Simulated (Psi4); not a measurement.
**r2SCAN/6-311+G(d,p) (sweep point 5) run of [CF3]+ (SMILES F[C+](F)F)**

Aim: the vertical ionisation energy of [CF3]+ at r2SCAN/6-311+G** (sweep point 5), from 2 runs. 

Program for the calculation: Psi4 1.11.

4 further runs of the same task are left out: 4 set aside as unsound or not needed.

## Step 1: Starting point

The species is [CF3]+ (4 atoms), meant as a singlet with charge +1. As SMILES, `F[C+](F)F`. The shape is that of a PBE0-D4/def2-TZVP optimisation.

Bond lengths: F1–C2 1.230 Å, C2–F3 1.230 Å, C2–F4 1.230 Å. Angles: F1–C2–F3 120.0°, F1–C2–F4 120.0°, F3–C2–F4 120.0°.

## Step 2: A single-point energy at r2SCAN/6-311+G(d,p) (sweep point 5)

The input, cf3.in:

```
memory 1600 mb

molecule system {
  1 1
  F      1.32016267    -0.21656261     1.89993065
  C      0.00000000     0.00000000     0.00000000
  F     -1.15178807    -1.83945941    -0.83034566
  F     -0.16818563     2.05602202    -1.06958499
  units bohr
  symmetry c1
}

set basis 6-311+G**
set puream true
set scf_type pk
set dft_radial_points 75
set dft_spherical_points 302

E, wfn = energy("r2scan", return_wfn=True)
```

Run with:

```
$ psi4 -n 1 cf3.in cf3.out
```

cf3.out:

```text
[...]
  Running in c1 symmetry.
[...]
  Nuclear repulsion =  130.092792062565593
[...]
  Multiplicity = 1
[...]
  Nalpha       = 16
  Nbeta        = 16
[...]
    Number of basis functions: 88
[...]
   @RKS iter   1:  -337.15457852439494    5.08582e-01   4.36536e-03 ADIIS/DIIS
[...]
   @RKS iter   6:  -337.19439320049747   -1.66003e-07   7.24028e-07 DIIS
[...]
    Orbital Energies [Eh]
    ---------------------
    Doubly Occupied:
       1A    -24.918798     2A    -24.918788     3A    -24.918782
       4A    -10.702601     5A     -1.705703     6A     -1.615322
       7A     -1.615316     8A     -1.019635     9A     -0.951974
      10A     -0.951968    11A     -0.915223    12A     -0.796428
      13A     -0.796421    14A     -0.784981    15A     -0.784975
      16A     -0.740214
[...]
  @RKS Final Energy:  -337.19439320049747
   => Energetics <=
    Nuclear Repulsion Energy =            130.0927920625655929
    One-Electron Energy =                -714.8253220125170628
    Two-Electron Energy =                 283.8891605645686127
    DFT Exchange-Correlation Energy =     -36.3510238151146581
    Empirical Dispersion Energy =           0.0000000000000000
    VV10 Nonlocal Energy =                  0.0000000000000000
    Total Energy =                       -337.1943932004974727
[...]
 Multipole Moments:
 ------------------------------------------------------------------------------------
     Multipole            Electronic (a.u.)      Nuclear  (a.u.)        Total (a.u.)
 ------------------------------------------------------------------------------------
 L = 1.  Multiply by 2.5417464519 to convert [e a0] to [Debye]
 Dipole X            :         -0.0000172           -0.0000164           -0.0000336
 Dipole Y            :          0.0000149            0.0000000            0.0000149
 Dipole Z            :          0.0000157            0.0000000            0.0000157
 Magnitude           :                                                    0.0000399
[...]
```

Run time: 12 s. Hardware: 1 thread of Intel Xeon Platinum 8259CL at 2.50GHz (Skylake/Cascade Lake), shared host; peak memory 0.8 GiB.

## Step 3: Doublet [CF3]2+

The input, job.dat:

```
memory 1.6 GB

molecule geom {
  2 2
  F      1.32016267    -0.21656261     1.89993065
  C      0.00000000     0.00000000     0.00000000
  F     -1.15178807    -1.83945941    -0.83034566
  F     -0.16818563     2.05602202    -1.06958499
  units au
  symmetry c1
}

set basis 6-311+G**
set reference uks
set puream true
set scf_type pk
set dft_radial_points 75
set dft_spherical_points 302
set maxiter 150

result = energy("r2scan")
```

Run with:

```
$ psi4 -i job.dat -o job.out -n 1
```

job.out:

```text
[...]
  Running in c1 symmetry.
[...]
  Nuclear repulsion =  130.092792062565593
[...]
  Multiplicity = 2
[...]
  Nalpha       = 16
  Nbeta        = 15
[...]
    Number of basis functions: 88
[...]
   @UKS iter   1:  -336.24294956335791    1.42021e+00   3.35884e-03 DIIS/ADIIS
[...]
   @UKS iter  10:  -336.28472457714747   -6.13300e-08   3.44530e-07 DIIS
[...]
   @S^2 Observed:                7.540827324E-01
[...]
    Orbital Energies [Eh]
    ---------------------
    Alpha Occupied:
       1A    -25.340004     2A    -25.339994     3A    -25.339986
       4A    -11.075159     5A     -2.092790     6A     -2.007131
       7A     -2.007127     8A     -1.386090     9A     -1.326907
      10A     -1.326902    11A     -1.274448    12A     -1.195500
      13A     -1.195489    14A     -1.156296    15A     -1.156292
      16A     -1.153355
    Alpha Virtual:
      17A     -0.776690    18A     -0.600068    19A     -0.407120
      20A     -0.407084    21A     -0.343204    22A     -0.304098
      23A     -0.283329    24A     -0.283327    25A     -0.167799
[...]
  @UKS Final Energy:  -336.28472457714747
   => Energetics <=
    Nuclear Repulsion Energy =            130.0927920625655929
    One-Electron Energy =                -702.3377263386202003
    Two-Electron Energy =                 271.7716952044975187
    DFT Exchange-Correlation Energy =     -35.8114855055903192
    Empirical Dispersion Energy =           0.0000000000000000
    VV10 Nonlocal Energy =                  0.0000000000000000
    Total Energy =                       -336.2847245771474718
[...]
 Multipole Moments:
 ------------------------------------------------------------------------------------
     Multipole            Electronic (a.u.)      Nuclear  (a.u.)        Total (a.u.)
 ------------------------------------------------------------------------------------
 L = 1.  Multiply by 2.5417464519 to convert [e a0] to [Debye]
 Dipole X            :         -0.0000203           -0.0000164           -0.0000368
 Dipole Y            :         -0.0000034            0.0000000           -0.0000034
 Dipole Z            :          0.0000192            0.0000000            0.0000192
 Magnitude           :                                                    0.0000416
[...]
```

Wall time 20 s (1 thread of Intel Xeon Platinum 8259CL at 2.50GHz (Skylake/Cascade Lake), shared host); peak memory 0.8 GiB.

## Step 4: Summary of results

Level: r2SCAN/6-311+G** (sweep point 5).

| quantity | value |
| --- | --- |
| singlet [CF3]+: total energy | -337.19439 Eh |
| singlet [CF3]+: HOMO energy | -20.14 eV |
| singlet [CF3]+: LUMO energy | -11.51 eV |
| singlet [CF3]+: HOMO–LUMO gap | 8.64 eV |
| doublet [CF3]2+: total energy | -336.28472 Eh |
| doublet [CF3]2+: HOMO energy (highest over α and β) | -31.02 eV |
| doublet [CF3]2+: LUMO energy (lowest over α and β) | -29.35 eV |
| doublet [CF3]2+: ⟨S²⟩ | 0.754 |
| vertical ionisation energy (to the doublet dication) | 24.753 eV |

What this shows: The vertical ionisation energy comes to 24.75 eV (2388 kJ/mol). The negative HOMO energy of the first species, 20.14 eV, lies 4.61 eV below that difference.
